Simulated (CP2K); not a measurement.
# [NH4]+ (ammonium) at r2SCAN/ccGRB-D (core potential)

We compute energy and forces of [NH4]+ (ammonium). 

The calculation is run with CP2K 2026.2.

### Step 1. The molecule

The species is [NH4]+ (5 atoms), meant as a singlet with charge +1. SMILES: `[NH4+]`. Geometry: relaxed at PBE0-D4/def2-TZVP.

Bond lengths: N1–H2 1.024 Å, N1–H3 1.024 Å, N1–H4 1.024 Å, N1–H5 1.024 Å. Angles: H2–N1–H3 109.5°, H2–N1–H4 109.5°, H2–N1–H5 109.5°, H3–N1–H4 109.5°, H3–N1–H5 109.5°, H4–N1–H5 109.5°.

### Step 2. Energy and gradient at r2SCAN/ccGRB-D (core potential)

molecule.xyz reads:

```xyz
5

N      0.000010     0.000010     0.000000
H      0.453330    -0.447860     0.801010
H     -0.972430     0.216180     0.235210
H      0.023940    -0.633460    -0.803650
H      0.495160     0.865130    -0.232580
```

run.inp reads:

```
&FORCE_EVAL
    METHOD QUICKSTEP
    &DFT
        BASIS_SET_FILE_NAME BASIS_ccGRB_UZH
        POTENTIAL_FILE_NAME POTENTIAL_UZH
        CHARGE 1
        MULTIPLICITY 1
        &QS
            METHOD GPW
            EPS_DEFAULT 1.0E-10
        &END QS
        &MGRID
            CUTOFF 500
            REL_CUTOFF 50
            NGRIDS 4
        &END MGRID
        &POISSON
            PERIODIC NONE
            POISSON_SOLVER WAVELET
        &END POISSON
        &SCF
            SCF_GUESS ATOMIC
            EPS_SCF 1.0E-06
            MAX_SCF 30
            &OT ON
                MINIMIZER DIIS
                PRECONDITIONER FULL_SINGLE_INVERSE
            &END OT
            &OUTER_SCF
                EPS_SCF 1.0E-06
                MAX_SCF 10
            &END OUTER_SCF
        &END SCF
        &XC
            &XC_FUNCTIONAL
                &MGGA_X_R2SCAN
                &END MGGA_X_R2SCAN
                &MGGA_C_R2SCAN
                &END MGGA_C_R2SCAN
            &END XC_FUNCTIONAL
        &END XC
        &PRINT
            &MOMENTS
                PERIODIC F
                REFERENCE COM
                MAX_MOMENT 1
            &END MOMENTS
            &MO_CUBES
                NLUMO 3
                NHOMO -1
                WRITE_CUBE F
            &END MO_CUBES
            &HIRSHFELD OFF
            &END HIRSHFELD
        &END PRINT
    &END DFT
    &SUBSYS
        &CELL
            ABC [angstrom] 9.8 9.8 9.8
            PERIODIC NONE
        &END CELL
        &TOPOLOGY
            COORD_FILE_NAME molecule.xyz
            COORD_FILE_FORMAT XYZ
            &CENTER_COORDINATES
            &END CENTER_COORDINATES
        &END TOPOLOGY
        &KIND N
            BASIS_SET ccGRB-D-q5
            POTENTIAL GTH-SCAN-q5
        &END KIND
        &KIND H
            BASIS_SET ccGRB-D-q1
            POTENTIAL GTH-SCAN-q1
        &END KIND
    &END SUBSYS
    &PRINT
        &FORCES ON
        &END FORCES
    &END PRINT
&END FORCE_EVAL

&GLOBAL
    PROJECT run
    RUN_TYPE ENERGY_FORCE
    PRINT_LEVEL MEDIUM
&END GLOBAL
```

Command:

```sh
$ OMP_NUM_THREADS=2 cp2k.psmp -i run.inp > run.out 2>&1
```

Output:

```text
CP2K| version string:                                       CP2K version 2026.2
[...]
 GLOBAL| Method name                                                        CP2K
[...]
 GLOBAL| Run type                                                   ENERGY_FORCE
[...]
 DFT| Spin restricted Kohn-Sham (RKS) calculation                            RKS
 DFT| Multiplicity                                                             1
[...]
 DFT| Charge                                                                   1
[...]
 FUNCTIONAL| MGGA_X_R2SCAN:
[...]
 FUNCTIONAL| MGGA_C_R2SCAN:
[...]
 QS| Method:                                                                 GPW
[...]
 QS| Density cutoff [a.u.]:                                                250.0
[...]
 QS| Relative density cutoff [a.u.]:                                        25.0
[...]
                             - Atoms:                                          5
[...]
                             - Spherical basis functions:                     33
[...]
 Number of electrons:                                                          8
[...]
     1 OT DIIS     0.80E-01    2.5     0.35102833       -11.2220472642 -1.12E+01
[...]
    14 OT DIIS     0.80E-01    2.1     0.00000093       -12.0302275432  1.66E-10
  *** SCF run converged in    14 steps ***
[...]
  Overlap energy of the core charge distribution:               0.00000028992384
  Self energy of the core charge distribution:                -30.39101271368682
  Core Hamiltonian energy:                                      9.03361770838340
  Hartree energy:                                              13.04056094962948
  Exchange-correlation energy:                                 -3.71339377745428
  Total energy:                                               -12.03022754320438
[...]
                     Mulliken Population Analysis
 #  Atom  Element  Kind  Atomic population                           Net charge
       1     N        1          4.890676                              0.109324
       2     H        2          0.777378                              0.222622
       3     H        2          0.777324                              0.222676
       4     H        2          0.777397                              0.222603
       5     H        2          0.777226                              0.222774
 # Total charge                              8.000000                  1.000000
[...]
  Dipole moment [Debye]
    X= -0.1466214E-04 Y=  0.2461077E-03 Z= -0.4108308E-04  Total=      0.0002499
[...]
 HOMO - LUMO gap [eV] :   16.289694
 ENERGY| Total FORCE_EVAL ( QS ) energy [hartree]            -12.030227543139118
 FORCES| Atomic forces [hartree/bohr]
 FORCES|   Atom     x               y               z               |f|
 FORCES|      1  2.52969378E-04  3.05132875E-04  1.22793375E-04   4.14943117E-04
 FORCES|      2  1.11729111E-02 -1.10284645E-02  1.97588056E-02   2.52363106E-02
 FORCES|      3 -2.39822499E-02  5.32559661E-03  5.80379401E-03   2.52427081E-02
 FORCES|      4  5.84725162E-04 -1.55999756E-02 -1.98202199E-02   2.52297891E-02
 FORCES|      5  1.22171714E-02  2.13275157E-02 -5.74036654E-03   2.52403250E-02
 FORCES| Sum     2.45527102E-04  3.29805074E-04  1.24806545E-04
 FORCES| Total atomic force                                       4.29687815E-04
[...]
```

It took 35 s on 2 threads of Arm Neoverse V1, shared host; peak memory 1 GiB.

### Step 3. Results

Level: r2SCAN/ccGRB-D (core potential).

```
                quantity         value
            total energy  -12.03023 Eh
             HOMO energy     -21.53 eV
             LUMO energy      -5.24 eV
           HOMO–LUMO gap      16.29 eV
largest force on an atom    1.298 eV/Å
```

What this shows: The largest force is 1.30 eV/Å: the shape isn't a stationary point for this species at this level.
